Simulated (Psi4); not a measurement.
# C3H3N (SMILES [H]/N=C\C#C): M06-L/6-311+G(d,p) (sweep point 7)

Aim: the vertical electron affinity of C3H3N at M06-L/6-311+G** (sweep point 7), from 2 runs. 

Program for the calculation: Psi4 1.11.

4 further runs of the same task are left out: 2 that didn't finish, 2 set aside as unsound or not needed.

### Step 1. The structure to begin with

C3H3N has 7 atoms, charge 0, and is taken as a singlet. SMILES: `[H]/N=C\C#C`. Geometry: relaxed at PBE0-D4/def2-TZVP.

Bond lengths: N2–C3 1.269 Å, C3–C4 1.430 Å, C4–C5 1.202 Å, H1–N2 1.021 Å, C3–H6 1.092 Å, C5–H7 1.065 Å. Angles: N2–C3–C4 126.0°, C3–C4–C5 179.5°, N2–C3–H6 118.1°, C4–C3–H6 115.9°, H1–N2–C3 110.5°, C4–C5–H7 179.6°.

### Step 2. The energy at M06-L/6-311+G(d,p) (sweep point 7)

Input file calc.in:

```
memory 1600 MB

molecule mol {
  0 1
  H      0.042980    -1.921630     0.276790
  N      0.571870    -1.414880     0.988450
  C      0.520410    -0.165300     0.774280
  C     -0.170650     0.476280    -0.301020
  C     -0.748370     1.024920    -1.201350
  H      1.046470     0.497080     1.464630
  H     -1.262700     1.503530    -2.001770
  symmetry c1
}

set {
  basis                6-311+G**
  reference            rks
  puream               true
  scf_type             pk
  dft_radial_points    99
  dft_spherical_points 590
}

E, wfn = energy('m06-l', return_wfn=True)
print_variables()
```

The run is started by

```bash
$ psi4 -n 1 calc.in calc.out
```

calc.out:

```text
[...]
  Running in c1 symmetry.
[...]
  Nuclear repulsion =   90.646063276904499
[...]
  Multiplicity = 1
[...]
  Nalpha       = 14
  Nbeta        = 14
[...]
    Number of basis functions: 106
[...]
   @RKS iter   1:  -170.43390297130586   -4.12563e-01   7.79226e-03 DIIS/ADIIS
[...]
   @RKS iter  10:  -170.79903729412547   -3.32145e-08   5.01820e-07 DIIS
[...]
    Orbital Energies [Eh]
    ---------------------
    Doubly Occupied:
       1A    -14.182945     2A    -10.125869     3A    -10.075410
       4A    -10.073318     5A     -0.894809     6A     -0.743094
       7A     -0.632348     8A     -0.531801     9A     -0.485207
      10A     -0.420255    11A     -0.353646    12A     -0.285402
      13A     -0.270928    14A     -0.257025
[...]
  @RKS Final Energy:  -170.79903729412547
   => Energetics <=
    Nuclear Repulsion Energy =             90.6460632769044992
    One-Electron Energy =                -408.3966915947783036
    Two-Electron Energy =                 171.1658433061981839
    DFT Exchange-Correlation Energy =     -24.2142522824498485
    Empirical Dispersion Energy =           0.0000000000000000
    VV10 Nonlocal Energy =                  0.0000000000000000
    Total Energy =                       -170.7990372941254691
[...]
 Multipole Moments:
 ------------------------------------------------------------------------------------
     Multipole            Electronic (a.u.)      Nuclear  (a.u.)        Total (a.u.)
 ------------------------------------------------------------------------------------
 L = 1.  Multiply by 2.5417464519 to convert [e a0] to [Debye]
 Dipole X            :         -0.0640650           -0.3256763           -0.3897412
 Dipole Y            :          0.2288881            0.2743082            0.5031963
 Dipole Z            :         -0.1187172           -0.5034779           -0.6221950
 Magnitude           :                                                    0.8900738
[...]
```

Run time: 52 s. Hardware: 1 thread of Intel Xeon at 2.70GHz, shared host; peak memory 0.66 GiB.

### Step 3. The doublet anion at the same level

Input file calc.dat:

```
memory 1600 MB

molecule mol {
  -1 2
  H      0.042980    -1.921630     0.276790
  N      0.571870    -1.414880     0.988450
  C      0.520410    -0.165300     0.774280
  C     -0.170650     0.476280    -0.301020
  C     -0.748370     1.024920    -1.201350
  H      1.046470     0.497080     1.464630
  H     -1.262700     1.503530    -2.001770
  symmetry c1
}

set basis 6-311+G**
set reference uks
set puream true
set scf_type pk
set dft_radial_points 99
set dft_spherical_points 590
set maxiter 100

energy_value = energy('m06-l')
```

The run is started by

```bash
$ psi4 calc.dat calc.out -n 1
```

calc.out:

```text
[...]
  Running in c1 symmetry.
[...]
  Nuclear repulsion =   90.646063276904499
[...]
  Multiplicity = 2
[...]
  Nalpha       = 15
  Nbeta        = 14
[...]
    Number of basis functions: 106
[...]
   @UKS iter   1:  -170.13814704959722   -1.16807e-01   1.00832e-02 ADIIS/DIIS
[...]
   @UKS iter  12:  -170.78016104869698   -4.91686e-08   5.67245e-07 DIIS
[...]
   @S^2 Observed:                7.550967445E-01
[...]
    Orbital Energies [Eh]
    ---------------------
    Alpha Occupied:
       1A    -13.917070     2A     -9.858227     3A     -9.840644
       4A     -9.828186     5A     -0.650412     6A     -0.513595
       7A     -0.395611     8A     -0.303944     9A     -0.250421
      10A     -0.183590    11A     -0.126246    12A     -0.060212
      13A     -0.049340    14A     -0.024127    15A      0.123049
    Alpha Virtual:
      16A      0.145312    17A      0.164158    18A      0.184967
      19A      0.197031    20A      0.212251    21A      0.219476
      22A      0.251418    23A      0.255587    24A      0.258184
      25A      0.274914    26A      0.282773    27A      0.299785
[...]
  @UKS Final Energy:  -170.78016104869698
   => Energetics <=
    Nuclear Repulsion Energy =             90.6460632769044992
    One-Electron Energy =                -415.1294907120338280
    Two-Electron Energy =                 178.1940945120405217
    DFT Exchange-Correlation Energy =     -24.4908281256081679
    Empirical Dispersion Energy =           0.0000000000000000
    VV10 Nonlocal Energy =                  0.0000000000000000
    Total Energy =                       -170.7801610486969821
[...]
 Multipole Moments:
 ------------------------------------------------------------------------------------
     Multipole            Electronic (a.u.)      Nuclear  (a.u.)        Total (a.u.)
 ------------------------------------------------------------------------------------
 L = 1.  Multiply by 2.5417464519 to convert [e a0] to [Debye]
 Dipole X            :          0.0324383           -0.3256763           -0.2932380
 Dipole Y            :          0.1619975            0.2743082            0.4363057
 Dipole Z            :          0.0289509           -0.5034779           -0.4745269
 Magnitude           :                                                    0.7081857
[...]
```

Wall time 83 s (1 thread of Intel Xeon at 2.70GHz, shared host); peak memory 0.66 GiB.

### Step 4. Results

At M06-L/6-311+G** (sweep point 7):

```
                                         quantity          value
                      singlet C3H3N: total energy  -170.79904 Eh
                     singlet C3H3N: dipole moment         2.26 D
                       singlet C3H3N: HOMO energy       -6.99 eV
                       singlet C3H3N: LUMO energy       -2.40 eV
                     singlet C3H3N: HOMO–LUMO gap        4.59 eV
                      doublet anion: total energy  -170.78016 Eh
doublet anion: HOMO energy (highest over α and β)        3.35 eV
 doublet anion: LUMO energy (lowest over α and β)        3.95 eV
                              doublet anion: ⟨S²⟩          0.755
vertical electron affinity (to the doublet anion)      -0.514 eV
```

**Reading.** The anion lies 0.51 eV (11.8 kcal/mol) above the neutral: the electron isn't bound at this level, and such a value depends on the basis. The HOMO (doublet anion) lies at positive energy, 3.35 eV, as semi-local functionals often give for anions; only total energies tell whether the electron is bound.
